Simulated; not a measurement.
The input, for the program:

```yaml
crystal:
  periodic: [false, false, false]
  atoms:
    - {symbol: Si, position_ang: [0.000000, 0.075033, 1.523189]}
    - {symbol: Ge, position_ang: [0.000000, -0.005986, -0.641917]}
    - {symbol: H, position_ang: [0.000000, -0.353713, 3.143421]}
    - {symbol: H, position_ang: [0.000000, -1.305675, 0.675595]}
basis:
  gaussian: {orbitals: cc-pVDZ}
magnetization: {spin_polarized: true, initial_magnetization: 0}
hamiltonian: {xc: {name: B3LYP}}
correlation: {method: bccd, electrons: outside_noble_gas}
```

```sh
$ dft run in.yaml --threads 1 --pin off --events-out ev --progress --plain --max-ram 2393MiB
```

Q: Roughly how long does this take on 1 thread of Arm Neoverse V1, shared host, and how much host memory?

A: 4.2 s wall and 0.14 GiB.

```
600 factors; integrals over basis functions are off by at most 1.3e-3 eV
mean field evaluation 1: about -64426.2950 eV, gradient 9.0e0 eV
mean field evaluation 2: about -64426.3202 eV, gradient 8.9e0 eV
mean field evaluation 4: about -64426.7198 eV, gradient 5.5e0 eV
mean field evaluation 8: about -64427.0051 eV, gradient 3.6e-2 eV
mean field evaluation 16: about -64427.0051 eV, gradient 5.4e-6 eV
mean field -64427.00511957 eV, -2367.6487679517 hartree, gradient 5.4e-6 eV, S^2 0.000000; 2 other end points of the search recorded, 0 dependent functions left out
19 core orbitals not correlated: weight in the atoms' cores, before any rotation towards them, 0.999 or more for the frozen orbitals, at most 0.000 for the correlated occupied ones
reference -64363.28324927 eV, -2365.3070324103 hartree; 5, 5 occupied and 31, 31 virtual orbitals, 600 factors
second order -5.45959259 eV of doubles, -0.22826514 eV of singles
cycle   1  -5.93731955 eV  change   -2.6e-1 eV  update   8.6e-2
cycle   2  -6.15852098 eV  change   -2.2e-1 eV  update   3.0e-2
cycle   3  -6.22738493 eV  change   -6.9e-2 eV  update   1.4e-2
cycle   4  -6.23254512 eV  change   -5.2e-3 eV  update   4.9e-3
cycle   5  -6.23224639 eV  change    3.0e-4 eV  update   2.2e-3
cycle   6  -6.23179431 eV  change    4.5e-4 eV  update   6.5e-4
cycle   7  -6.23177181 eV  change    2.3e-5 eV  update   2.3e-4
cycle   8  -6.23182228 eV  change   -5.0e-5 eV  update   6.5e-5
cycle   9  -6.23182801 eV  change   -5.7e-6 eV  update   2.8e-5
cycle  10  -6.23181760 eV  change    1.0e-5 eV  update   1.3e-5
cycle  11  -6.23181832 eV  change   -7.2e-7 eV  update   5.7e-6
Total energy: -64369.51506759 eV, -2365.5360475094 hartree
```
